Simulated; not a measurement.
Rock-salt MgSe was calculated with PBE (PAW).

Run with plane-wave cutoff 500 eV, 6×8×1 k mesh (along the axes of the cell as run), gaussian smearing 0.02 eV, scalar-relativistic PAW data made under PBE.

Problem. What does this level give for the surface energy of the (110) face and ionisation potential of the slab?

Solution. 
- surface energy of the (110) face = 0.69 J/m²
- ionisation potential of the slab = 4.98 eV

The slab of 16 atoms is relaxed and unreconstructed.

Computed values are for the static lattice.

Computing time: very roughly 16 core-minutes.

The program is a code for electronic structure.
